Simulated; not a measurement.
# NH+ (SMILES [NH+]) at 6 levels

We compute a comparison of 6 runs (U-wB97X/3-21G, UBHLYP/3-21G, UCAM-B3LYP/3-21G, UPBE/6-311G**, UBCCD(T)/3-21G, UCCSD(T)/6-311G**) of NH+. 

Program for the calculation: unnamed code.

8 further runs of the same task are left out: 2 that didn't finish, 6 set aside as unsound or not needed.

## Step 1: The molecule

The species is NH+ (2 atoms), meant as a doublet with charge +1. SMILES: `[NH+]`. The H2–N1 distance was set to 2.185 Å, away from the relaxed value.

## Step 2: A single-point energy at U-wB97X/3-21G (run 1)

run.yaml

```yaml
crystal:
  periodic: [false, false, false]
  atoms:
    - {symbol: N, position_ang: [0.000000, 0.000000, -1.092650]}
    - {symbol: H, position_ang: [0.000000, 0.000000, 1.092650]}
basis:
  gaussian: {orbitals: 3-21G.json}
total_charge: 1
magnetization: {spin_polarized: true, initial_magnetization: 1}
hamiltonian: {xc: {name: wB97X}}
accuracy: high
```

The basis set 3-21G is read from a file made from the Basis Set Exchange's data (not shown).

On the command line:

```console
$ dft run run.yaml --threads 1 --pin off --max-ram 2610MiB --events-out events.jsonl --progress --plain --runs-dir runs
```

The log of the run:

```text
Warning: RAYON_NUM_THREADS=1 ignored (pool sized by the plan → 1); use --threads N
Functional definition: wB97X
  name "wB97X"
  parameter omega = 0.3/bohr
  parameter cx = 0.157706
  parameter cx1 = 0.726479
  parameter cx2 = 1.04760
  parameter cx3 = -5.70635
  parameter cx4 = 13.2794
  parameter css1 = -4.33879
  parameter css2 = 18.2308
  parameter css3 = -31.7430
  parameter css4 = 17.2901
  parameter cos1 = 2.37031
  parameter cos2 = -11.3995
  parameter cos3 = 6.58405
  parameter cos4 = -3.78132
  exchange = spin_sum(e_x_unif_sr(omega)*poly(b97_u_x, 1 - cx, cx1, cx2, cx3, cx4)) + cx*exact_x_sr(omega)
      + exact_x_lr(omega)
  correlation = spin_sum(e_c_pw_same_spin*poly(b97_u_same, 1, css1, css2, css3, css4))
      + integral(e_c_pw_opposite_spin*poly(b97_u_opposite, 1, cos1, cos2, cos3, cos4))
207 factors; integrals over basis functions are off by at most 2.0e-8 eV
82 factors; integrals over basis functions are off by at most 1.6e-9 eV
mean field evaluation 1: about -1474.2284 eV, gradient 2.0e1 eV
mean field evaluation 2: about -1474.6250 eV, gradient 2.1e1 eV
mean field evaluation 4: about -1477.1597 eV, gradient 1.2e0 eV
mean field evaluation 8: about -1477.0299 eV, gradient 2.2e0 eV
mean field evaluation 16: about -1477.5419 eV, gradient 4.6e-1 eV
mean field evaluation 32: about -1477.9117 eV, gradient 8.2e-5 eV
mean field evaluation 64: about -1477.4977 eV, gradient 6.9e-8 eV
mean field -1477.91167680 eV, -54.3122523580 hartree, gradient 1.1e-8 eV, S^2 1.756839; 5 other end points of the search recorded, 0 dependent functions left out
reference -1477.91167669 eV, -54.3122523538 hartree; 4, 3 occupied and 7, 8 virtual orbitals, 207 factors
Total energy: -1477.91167669 eV, -54.3122523538 hartree
```

Wall time 9.6 s (1 thread of Arm Neoverse V1, shared host); peak memory 0.16 GiB.

## Step 3: A single-point energy at UBHLYP/3-21G (run 2)

input.yaml

```yaml
crystal:
  periodic: [false, false, false]
  atoms:
    - {symbol: N, position_ang: [0.000000, 0.000000, -1.092650]}
    - {symbol: H, position_ang: [0.000000, 0.000000, 1.092650]}
basis:
  gaussian: {orbitals: 3-21G.json}
total_charge: 1
magnetization: {spin_polarized: true, initial_magnetization: 1}
hamiltonian: {xc: {name: BHLYP}}
accuracy: high
```

The basis set 3-21G is read from a file made from the Basis Set Exchange's data (not shown).

On the command line:

```console
$ dft run input.yaml --threads 1 --pin off --max-ram 2610MiB --events-out events.jsonl --progress --plain --runs-dir runs
```

The log of the run:

```text
Warning: RAYON_NUM_THREADS=1 ignored (pool sized by the plan → 1); use --threads N
Functional definition: BHLYP
  name "BHLYP"
  parameter a = 0.5
  exchange = (1 - a)*b88_x + a*exact_x
  correlation = lyp_c
207 factors; integrals over basis functions are off by at most 2.0e-8 eV
mean field evaluation 1: about -1474.3492 eV, gradient 1.9e1 eV
mean field evaluation 2: about -1469.3731 eV, gradient 3.1e1 eV
mean field evaluation 4: about -1477.0991 eV, gradient 1.7e0 eV
mean field evaluation 8: about -1476.9820 eV, gradient 4.3e-1 eV
mean field evaluation 16: about -1477.5358 eV, gradient 1.5e-4 eV
mean field evaluation 32: about -1477.9838 eV, gradient 7.2e-7 eV
mean field evaluation 64: about -1477.9711 eV, gradient 1.3e-1 eV
mean field -1477.98375425 eV, -54.3149011554 hartree, gradient 9.0e-9 eV, S^2 1.755862; 6 other end points of the search recorded, 0 dependent functions left out
reference -1477.98377080 eV, -54.3149017636 hartree; 4, 3 occupied and 7, 8 virtual orbitals, 207 factors
Total energy: -1477.98377080 eV, -54.3149017636 hartree
```

Wall time 2.3 s (1 thread of Arm Neoverse V1, shared host).

Runs 3 to 5 aren't shown in full; the table further down has their settings and results.

## Step 4: A single-point energy at UCCSD(T)/6-311G(d,p) (run 6)

job.yaml

```yaml
crystal:
  periodic: [false, false, false]
  atoms:
    - symbol: N
      position_ang: [0.000000, 0.000000, -1.092650]
    - symbol: H
      position_ang: [0.000000, 0.000000, 1.092650]
basis:
  gaussian: {orbitals: 6-311G_st__st_.json}
total_charge: 1
magnetization: {spin_polarized: true, initial_magnetization: 1}
correlation: {method: ccsd_t, frozen_orbitals: {H: 0, "N": 1}}
accuracy: high
scf: {omitted_lower_state_checks: [cluster_reference, increment]}
```

The basis set 6-311G** is read from a file made from the Basis Set Exchange's data (not shown).

On the command line:

```console
$ dft run job.yaml --threads 1 --pin off --max-ram 2610MiB --events-out events.jsonl --progress --plain --runs-dir runs
```

The log of the run:

```text
Warning: RAYON_NUM_THREADS=1 ignored (pool sized by the plan → 1); use --threads N
[... 18 lines left out ...]
1 core orbitals not correlated: weight in the atoms' cores, before any rotation towards them, 1.000 or more for the frozen orbitals, at most 0.000 for the correlated occupied ones
[... 43 lines left out ...]
WARN: these amplitudes may be one of several solutions (largest doubles amplitude 0.23, level shift 1.71 eV)
Total energy: -1483.33626843 eV, -54.5116024234 hartree
Checks for a lower state left out: cluster_reference, increment
```

It took 0.73 s on 1 thread of Arm Neoverse V1, shared host.

## Step 5: All runs side by side

| run | level | frozen core orbitals | energy (Eh) | ⟨S²⟩ | wall time |
| --- | --- | --- | --- | --- | --- |
| 1 | U-wB97X/3-21G | – | -54.312252 | 1.757 | 9.6 s |
| 2 | UBHLYP/3-21G | – | -54.314902 | 1.756 | 2.3 s |
| 3 | UCAM-B3LYP/3-21G | – | -54.307911 | 1.755 | 3.6 s |
| 4 | UPBE/6-311G** | – | -54.575389 | 1.755 | 4.2 s |
| 5 | UBCCD(T)/3-21G | 1 | -54.177291 | 1.764 | 0.44 s |
| 6 | UCCSD(T)/6-311G** | 1 | -54.511602 | 1.775 | 0.73 s |

## Step 6: Summary of results

| quantity | value |
| --- | --- |
| run 6: total energy | -54.51160 Eh |
| run 6: correlation energy (1 core orbital frozen) | -104.6 mEh |
| run 6: (T) correction | -7.35 mEh |
| run 6: ⟨S²⟩ of the reference determinant | 1.775 |
| run 6: T1 diagnostic | 0.059 |

In words: Totals of different functionals can't be ranked against each other. Spin contamination of the reference: run 6 ⟨S²⟩ = 1.78, run 5 ⟨S²⟩ = 1.76, run 1 ⟨S²⟩ = 1.76, run 2 ⟨S²⟩ = 1.76, run 4 ⟨S²⟩ = 1.75, run 3 ⟨S²⟩ = 1.75. Where it is this large, the reference is a mixture of spin states, and values that rest on it are in doubt. All runs together took 21 s, the longest 9.6 s.
